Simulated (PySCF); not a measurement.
**C4H7F: NMR shifts, electronic excitations and K edges in gas and solvents**

Aim: compute the NMR shifts, electronic excitations and K edges of C4H7F (`FCC1CC1`), and see what a dielectric continuum does where one was used.

Computed with PySCF 2.14.0, with density-fitted response routines of our own, on a single molecule, in the gas phase or a continuum. Atoms count from 0, in the outputs and in this text.

## Step 1: The starting structure

12 atoms, charge 0, multiplicity 1; geometry from: GFN2-xTB. The atoms were then displaced at random by about 0.01 Å, so the start is not that level's minimum.

Bonds of the start (Å): F0–C1 1.38, C1–C2 1.52, C2–C3 1.45, C3–C4 1.48, C4–C2 1.48, C1–H5 1.09, C1–H6 1.10, C2–H7 1.09, C3–H8 1.10, C3–H9 1.09, C4–H10 1.10, C4–H11 1.07.

## Step 2: Optimising the geometry at PBE0-D3(BJ)/def2-SVP

What the job is given:

```
{"job": {"xc": "PBE0", "basis": "def2-SVP", "d3": "d3bj", "grid": 1, "shake": 0.01, "kind": "geom"}, "charge": 0, "multiplicity": 1}
F      2.300200     0.846260     0.004260
C      1.404750    -0.162280     0.286550
C      0.129220    -0.031240    -0.529890
C     -1.075310    -0.668780    -0.022410
C     -0.980060     0.812790    -0.020700
H      1.201130    -0.096770     1.360250
H      1.956530    -1.087420     0.057190
H      0.341360    -0.029170    -1.594460
H     -1.069900    -1.186490     0.944960
H     -1.771160    -1.131370    -0.729170
H     -0.854080     1.310580     0.949000
H     -1.542980     1.395610    -0.714620
```

On the command line:

```console
OMP_NUM_THREADS=1 python probes_run.py task.json out
```

One launch serves the whole session: the jobs run in the order shown.

Output:

```text
step   0  E = -255.97327637  max force = 0.043627
step   1  E = -255.97710939  max force = 0.004205
step   2  E = -255.97718021  max force = 0.001034
step   3  E = -255.97720028  max force = 0.000667
step   4  E = -255.97722559  max force = 0.001468
step   5  E = -255.97724145  max force = 0.001663
step   6  E = -255.97725078  max force = 0.000906
step   7  E = -255.97725395  max force = 0.000320
optimisation converged
```

Run time: 22 s. Hardware: 1 thread of Arm Neoverse V2, shared host; peak memory 0.43 GiB.

Step by step:

| step | energy from step 0 (eV) | largest force component (eV/Å) |
| --- | --- | --- |
| 0 | 0.0000 | 2.2434 |
| 1 | -0.1043 | 0.2162 |
| 2 | -0.1062 | 0.0532 |
| 3 | -0.1068 | 0.0343 |
| 4 | -0.1075 | 0.0755 |
| 5 | -0.1079 | 0.0855 |
| 6 | -0.1081 | 0.0466 |
| 7 | -0.1082 | 0.0165 |

Distances of close pairs at the start and the end, largest changes first:

| bond | before (Å) | after (Å) | change (Å) |
| --- | --- | --- | --- |
| C2–C3 | 1.454 | 1.501 | +0.047 |
| C4–H11 | 1.067 | 1.093 | +0.026 |
| C1–C2 | 1.520 | 1.495 | -0.025 |
| C2–C4 | 1.484 | 1.499 | +0.015 |
| C3–C4 | 1.485 | 1.498 | +0.013 |
| C1–H5 | 1.095 | 1.105 | +0.010 |
| C2–H7 | 1.086 | 1.095 | +0.010 |
| F0–C1 | 1.378 | 1.374 | -0.004 |

The next job starts from the end point, and lists it.

| at the end point | value |
| --- | --- |
| point group (found at 0.08 Å tolerance) | C1 |
| rotational constants (GHz, main isotopes) | 12.817, 3.199, 2.876 |
| dipole moment (D) | 1.77 |

## Step 3: NMR shieldings: PBE0/pcSseg-1 in chloroform

What the job is given:

```
{"job": {"kind": "nmr", "xc": "PBE0", "basis": "pcSseg-1", "solvent": "chloroform", "pop": true}, "charge": 0, "multiplicity": 1}
F      2.247553     0.842513    -0.020315
C      1.479509    -0.281292     0.169546
C      0.227916    -0.218731    -0.645012
C     -1.017892    -0.877738    -0.128009
C     -0.921753     0.616719    -0.167875
H      1.230323    -0.356006     1.243525
H      2.086418    -1.162185    -0.104098
H      0.393644    -0.254571    -1.727016
H     -0.969456    -1.370985     0.847574
H     -1.669072    -1.380969    -0.846558
H     -0.800757     1.152860     0.777803
H     -1.507340     1.156102    -0.916392
```

Method: GIAO PBE0/pcSseg-1 NMR shielding, non-relativistic, IEF-PCM chloroform.

Output:

```text
coarse grid: 9776 points
cycle   1  E = -256.0574301394  dE =  5.645e-01  |g| = 4.706e-01  |ddm| = 2.872e+00
cycle   2  E = -256.0395869542  dE =  1.784e-02  |g| = 6.041e-01  |ddm| = 6.880e-01
cycle   3  E = -256.0983400594  dE = -5.875e-02  |g| = 4.105e-02  |ddm| = 3.898e-01
cycle   4  E = -256.0985625327  dE = -2.225e-04  |g| = 2.322e-02  |ddm| = 4.166e-02
cycle   5  E = -256.0986817274  dE = -1.192e-04  |g| = 3.747e-03  |ddm| = 2.047e-02
cycle   6  E = -256.0986845297  dE = -2.802e-06  |g| = 1.020e-03  |ddm| = 3.274e-03
final grid: 94040 points
cycle   7  E = -256.1353716599  dE = -3.110e-05  |g| = 7.391e-03  |ddm| = 2.482e-02
cycle   8  E = -256.1353648294  dE =  6.830e-06  |g| = 9.565e-03  |ddm| = 1.323e-02
cycle   9  E = -256.1353847425  dE = -1.991e-05  |g| = 7.451e-04  |ddm| = 7.066e-03
cycle  10  E = -256.1353848288  dE = -8.628e-08  |g| = 1.949e-04  |ddm| = 6.188e-04
cycle  11  E = -256.1353848342  dE = -5.476e-09  |g| = 4.273e-05  |ddm| = 1.366e-04
cycle  12  E = -256.1353848346  dE = -3.751e-10  |g| = 1.230e-05  |ddm| = 3.729e-05
converged SCF energy = -256.1353848346

GIAO shielding tensors (ppm)
atom      isotropic    diamagn.    paramagn.     s11        s22        s33       span
  0 F      414.837     472.535     -57.697    379.862    405.702    458.948     79.086
  1 C       94.593     240.984    -146.391     55.374     82.444    145.961     90.587
  2 C      172.074     251.988     -79.913    137.447    162.725    216.052     78.605
  3 C      182.156     252.597     -70.441    155.410    176.707    214.351     58.941
  4 C      179.303     251.121     -71.818    148.054    174.731    215.123     67.069
  5 H       27.870      28.950      -1.080     22.610     29.606     31.393      8.783
  6 H       26.183      27.637      -1.454     21.046     27.309     30.194      9.148
  7 H       30.114      30.768      -0.654     23.711     27.508     39.124     15.412
  8 H       31.110      30.692       0.418     25.258     28.046     40.025     14.767
  9 H       30.696      29.961       0.735     25.016     26.268     40.805     15.788
 10 H       30.817      30.663       0.154     25.561     27.335     39.555     13.994
 11 H       30.596      30.059       0.537     24.960     26.249     40.580     15.620
```

Run time: 7.2 s. Hardware: 1 thread of Arm Neoverse V2, shared host; peak memory 0.63 GiB.

Shifts follow as δ = σ(reference) − σ, with reference shieldings (ppm) from runs at the same level and on the same kind of geometry: ¹H TMS 31.25, ¹³C TMS 185.2, ¹⁹F CFCl3 179.6. The references are single molecules in the same continuum, so shifts against H2O, NH3, PH3, H3PO4 or CFCl3 are not on the usual liquid scales and can be off by tens of ppm. Atoms listed in one row are averaged.

| atoms | environment | σ (ppm) | δ (ppm) |
| --- | --- | --- | --- |
| C1 | sp3 CH2 bonded to F | 94.6 | 90.6 |
| C2 | three-membered-ring carbon | 172.1 | 13.1 |
| C3, C4 | three-membered-ring carbon | 180.7 | 4.4 |
| H5, H6 | hydrogen on an sp3 CH2 bonded to F | 27.03 | 4.22 |
| H7 | hydrogen on a three-membered-ring carbon | 30.11 | 1.13 |
| H9, H11 | hydrogen on a three-membered-ring carbon | 30.65 | 0.60 |
| H8, H10 | hydrogen on a three-membered-ring carbon | 30.96 | 0.28 |
| F0 | fluorine on an sp3 carbon | 414.8 | -235.2 |

Charges from the same density, by scheme (e):

| atoms | Mulliken | IAO | Hirshfeld | ESP fit |
| --- | --- | --- | --- | --- |
| F0 | -0.36 | -0.34 | -0.14 | -0.23 |
| C1 | 0.25 | 0.05 | 0.03 | -0.10 |
| C2 | -0.37 | -0.15 | -0.05 | -0.06 |
| C3, C4 | -0.22 | -0.29 | -0.09 | -0.35 |

Mayer bond orders: F0–C1 0.88, C1–C2 1.04, C2–C3 0.94, C3–C4 0.97, C4–C2 0.94.

Ring of atoms C2, C3, C4: NICS(0) -43.5, NICS(1) -8.7, NICS(1)zz -23.1 ppm (means of both faces).

In rings of three or four atoms NICS is ruled by the nearby σ bonds, so it says little on aromaticity.

## Step 4: Shielding tensors: PBE0/pcSseg-1 in water

Settings changed since step 3:

```diff
@@ -1,2 +1,2 @@
-{"job": {"kind": "nmr", "xc": "PBE0", "basis": "pcSseg-1", "solvent": "chloroform", "pop": true}, "charge": 0, "multiplicity": 1}
+{"job": {"kind": "nmr", "xc": "PBE0", "basis": "pcSseg-1", "solvent": "water", "pop": false}, "charge": 0, "multiplicity": 1}
 F      2.247553     0.842513    -0.020315
```

Method: GIAO PBE0/pcSseg-1 NMR shielding, non-relativistic, IEF-PCM water.

Output:

```text
coarse grid: 9776 points
cycle   1  E = -256.0598377324  dE =  5.622e-01  |g| = 4.677e-01  |ddm| = 2.872e+00
cycle   2  E = -256.0430649805  dE =  1.677e-02  |g| = 5.948e-01  |ddm| = 6.629e-01
cycle   3  E = -256.0999297176  dE = -5.686e-02  |g| = 3.976e-02  |ddm| = 3.754e-01
cycle   4  E = -256.1001378947  dE = -2.082e-04  |g| = 2.242e-02  |ddm| = 4.001e-02
cycle   5  E = -256.1002488159  dE = -1.109e-04  |g| = 3.657e-03  |ddm| = 1.956e-02
cycle   6  E = -256.1002514975  dE = -2.682e-06  |g| = 9.808e-04  |ddm| = 3.116e-03
final grid: 94040 points
cycle   7  E = -256.1369316432  dE = -3.122e-05  |g| = 7.367e-03  |ddm| = 2.476e-02
cycle   8  E = -256.1369251575  dE =  6.486e-06  |g| = 9.468e-03  |ddm| = 1.307e-02
cycle   9  E = -256.1369446409  dE = -1.948e-05  |g| = 7.326e-04  |ddm| = 6.919e-03
cycle  10  E = -256.1369447240  dE = -8.311e-08  |g| = 1.907e-04  |ddm| = 5.965e-04
cycle  11  E = -256.1369447292  dE = -5.224e-09  |g| = 4.201e-05  |ddm| = 1.339e-04
cycle  12  E = -256.1369447296  dE = -3.633e-10  |g| = 1.197e-05  |ddm| = 3.623e-05
converged SCF energy = -256.1369447296

GIAO shielding tensors (ppm)
atom      isotropic    diamagn.    paramagn.     s11        s22        s33       span
  0 F      417.454     472.878     -55.424    382.676    408.047    461.639     78.964
  1 C       94.423     241.242    -146.819     54.862     81.964    146.443     91.582
  2 C      172.238     252.038     -79.800    137.471    162.873    216.370     78.899
  3 C      182.436     252.563     -70.127    155.546    177.061    214.700     59.154
  4 C      179.716     251.369     -71.652    148.571    175.040    215.537     66.966
  5 H       27.777      28.896      -1.119     22.499     29.508     31.325      8.827
  6 H       26.131      27.617      -1.486     20.976     27.264     30.152      9.176
  7 H       30.084      30.752      -0.668     23.668     27.456     39.128     15.460
  8 H       31.028      30.608       0.420     25.160     27.909     40.015     14.855
  9 H       30.658      29.906       0.752     24.970     26.185     40.818     15.848
 10 H       30.806      30.685       0.122     25.540     27.291     39.588     14.048
 11 H       30.595      30.065       0.530     24.949     26.210     40.627     15.678
```

Wall time 6.3 s (1 thread of Arm Neoverse V2, shared host); peak memory 0.6 GiB.

This run: δ C1 91.1, C2 13.3, C3 4.4, F0 -236.8, H5 4.28, H7 1.16 ppm (means over like atoms).

## Step 5: Ultraviolet spectrum: CAM-B3LYP/def2-SVPD

Settings changed since step 4:

```diff
@@ -1,2 +1,2 @@
-{"job": {"kind": "nmr", "xc": "PBE0", "basis": "pcSseg-1", "solvent": "water", "pop": false}, "charge": 0, "multiplicity": 1}
+{"job": {"kind": "uv", "xc": "CAM-B3LYP", "basis": "def2-SVPD", "dynamic": true, "nstates": 6, "ntriplets": 0}, "charge": 0, "multiplicity": 1}
 F      2.247553     0.842513    -0.020315
```

Method: TDDFT CAM-B3LYP/def2-SVPD, vertical, gas phase, core orbitals frozen in the response.

Output:

```text
coarse grid: 9776 points
cycle   1  E = -256.0687458486  dE =  6.676e-01  |g| = 4.561e-01  |ddm| = 4.711e+00
cycle   2  E = -256.0625002852  dE =  6.246e-03  |g| = 5.491e-01  |ddm| = 1.002e+00
cycle   3  E = -256.1101379018  dE = -4.764e-02  |g| = 4.302e-02  |ddm| = 4.419e-01
cycle   4  E = -256.1104100608  dE = -2.722e-04  |g| = 2.100e-02  |ddm| = 6.586e-02
cycle   5  E = -256.1105102600  dE = -1.002e-04  |g| = 4.289e-03  |ddm| = 3.245e-02
cycle   6  E = -256.1105148225  dE = -4.563e-06  |g| = 3.097e-04  |ddm| = 7.226e-03
final grid: 94040 points
cycle   7  E = -256.1556977018  dE = -2.806e-05  |g| = 4.120e-03  |ddm| = 7.888e-02
cycle   8  E = -256.1556970252  dE =  6.766e-07  |g| = 4.837e-03  |ddm| = 1.123e-02
cycle   9  E = -256.1557012736  dE = -4.248e-06  |g| = 3.933e-04  |ddm| = 4.235e-03
cycle  10  E = -256.1557012996  dE = -2.604e-08  |g| = 1.632e-04  |ddm| = 6.887e-04
cycle  11  E = -256.1557013056  dE = -5.991e-09  |g| = 2.287e-05  |ddm| = 2.838e-04
cycle  12  E = -256.1557013057  dE = -1.318e-10  |g| = 7.526e-06  |ddm| = 5.905e-05
converged SCF energy = -256.1557013057

Static polarisability (au): isotropic 47.935, principal 43.793 47.629 52.383

Singlet excitations
state   eV       nm        f      main configurations
  1   8.3186    149.0   0.00989   H->L 0.83, H->L+2 0.11
  2   8.4753    146.3   0.00130   H-1->L 0.83
  3   8.6584    143.2   0.01100   H->L+2 0.80, H->L 0.09
  4   8.8188    140.6   0.03124   H->L+1 0.82, H-1->L+2 0.08
  5   8.8549    140.0   0.01991   H-1->L+2 0.77, H->L+1 0.09
  6   8.9916    137.9   0.01551   H->L+3 0.79
```

It took 18 s on 1 thread of Arm Neoverse V2, shared host; peak memory 0.73 GiB.

Frontier orbitals and where they lie:

| orbital | eV | atoms |
| --- | --- | --- |
| HOMO−3 | -11.45 | F0 48 %, C1 17 %, H6 10 % |
| HOMO−2 | -11.08 | F0 29 %, C1 22 %, C2 21 % |
| HOMO−1 | -10.17 | C3 37 %, C2 25 %, C4 16 % |
| HOMO | -9.93 | C4 33 %, C2 25 %, C3 12 % |
| LUMO | 1.50 | C3 20 %, C1 13 %, C4 10 % |
| LUMO+1 | 1.91 | F0 12 %, C3 12 %, H9 11 % |
| LUMO+2 | 1.98 | H7 25 %, C2 12 %, H5 11 % |

With each of the 6 states as a Gaussian band of 0.4 eV half-width at 1/e, the curve within the window shown has maxima at 140 nm (ε 3,100) L/(mol cm). Beyond the last state computed it falls off for lack of states. The curve at chosen wavelengths:

(nm, ε (L/mol/cm)): (133, 954), (134, 1318), (135, 1722), (136, 2130), (137, 2504), (138, 2804), (139, 2999), (141, 3027), (142, 2876), (143, 2645), (144, 2365), (145, 2064), (146, 1765), (147, 1486), (148, 1235), (149, 1015), (150, 827), (151, 667), (152, 533), (154, 327), (155, 251), (156, 189), (157, 139), (158, 101), (159, 72), (160, 50)

Leading natural transition orbitals of singlet state 4: the hole lies on C4 33 %; C2 20 %; C3 10 %; the particle on H8, H11 about 16 % each; F0 14 %; H9, H10 about 12 % each.

Leading natural transition orbitals of singlet state 1: the hole lies on C4 34 %; C2 25 %; C3 9 %; the particle on H7, H9, H11 about 20 % each; H6, H8, H10 about 8 % each.

Ground-state properties from the same run:

| property | computed |
| --- | --- |
| dipole moment (D) | 2.00 |
| polarisability (Å³) | 7.10 |
| HOMO–LUMO gap (eV) | 11.43 |
| −ε(HOMO) (eV) | 9.93 |
| C6 with itself (au) | 1066 |

The fields below are evaluated on a grid from the run's orbitals.

Frontier orbitals at CAM-B3LYP/def2-SVPD, with the share of their density that lies nearest to each atom:

| orbital | energy (eV) | lies on |
| --- | --- | --- |
| HOMO | -9.93 | C4 31 %; C2 24 %; C3 8 % |
| LUMO | 1.50 | H8, H9 about 18 % each; H5, H6 about 13 % each; H7, H10, H11 about 9 % each |

ELF in a plane through or near 5 of the atoms.

Ten even steps from '0' (0.00) to '9' (1.00):
```
0000000000000000000000000000
0000000000000000000000000000
0000000000000000000000000000
0000000000000000012320000000
0000001222000000146772000000
0000124675300022589997200000
0000367888400255799997300000
0001578437202687369994100000
0000467776356698236640000000
0000011342287257666310000000
0000000554278347666320000000
0000027998567688126872000000
0000389999622577259997300000
0000289998400245579998400000
0000037985100012346885200000
0000000110000000011331000000
0000000000000000000000000000
0000000000000000000000000000
0000000000000000000000000000
0000000000000000000000000000
```
The map spans 9.5 Å across and 7.9 Å up, centred on the molecule. Atoms in the plane (x, y in Å): F0 (-2.2, 1.1), C1 (-1.4, -0.1), C3 (1.1, -0.7), H6 (-2.0, -0.9), H11 (1.7, 1.4).

On the surface of density 0.002 e/bohr³ the electrostatic potential runs from -1.19 V near F0 to 0.89 V near H5.

[end of part 1 of 2]
